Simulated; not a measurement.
# Structure relaxation of ScGa₂

Theory: DFT PBE, scalar-relativistic, plane waves, PAW. Cutoff 420 eV, Γ-centred k mesh, Gaussian smearing, no spin polarisation in the final step.

The start puts ScGa₂ on the fluorite structure type (Fm-3m, No. 225), with Sc in place of Ca, Ga in place of F, at a guessed volume.

```yaml
crystal:
  lattice:
    - [0.00000, 2.97397, 2.97397]
    - [2.97397, 0.00000, 2.97397]
    - [2.97397, 2.97397, 0.00000]
  atoms:
    - { symbol: Sc, position: [0.00000, 0.00000, 0.00000] }
    - { symbol: Ga, position: [0.25000, 0.25000, 0.25000] }
    - { symbol: Ga, position: [0.75000, 0.75000, 0.75000] }
```

Steps on the 6×6×6 mesh (3 atoms). 5 of 5 steps are shown, and the free energy counts from the last. Trial steps that were taken back and renewals of the plane-wave basis can be among the rows.

| step | ΔF (meV/atom) | V (Å³/atom) | P (GPa) |
| --- | --- | --- | --- |
| 1 | 213.2 | 17.54 | 18.75 |
| 2 | 25.7 | 20.23 | 5.10 |
| 3 | 2.9 | 21.45 | 1.13 |
| 4 | 1.6 | 21.83 | 0.10 |
| 5 | 0.0 | 21.83 | 0.22 |

A final relaxation ran on a 12×12×12 mesh. The relaxed crystal, Fm-3m (No. 225):

```
Sc Ga
1.0
     0.00000    3.20507    3.20507
     3.20507    0.00000    3.20507
     3.20507    3.20507    0.00000
Sc Ga
1 2
Cartesian
  0.0000 0.0000 0.0000
  1.6025 1.6025 1.6025
  4.8076 4.8076 4.8076
```

| Property | Result |
| --- | --- |
| Volume per atom | 21.95 Å³ |
| Density | 4.65 g/cm³ |
| Energy over the elements | -0.12 eV/atom |
| Gap on the 12×12×12 mesh | 0 eV (a metal) |

Energies over the elements count from the elements' standard structures at the same level, with no empirical corrections.

The final run used a 12×12×12 mesh on its 3-atom cell and 0.10 eV smearing. The k mesh leaves about 4 meV/atom of noise in metals.

A structure relaxed within its symmetry needn't be a true minimum.

Cost: 3 runs of about 0.53 core-minutes in all, on Arm Neoverse V2 (shared hosts).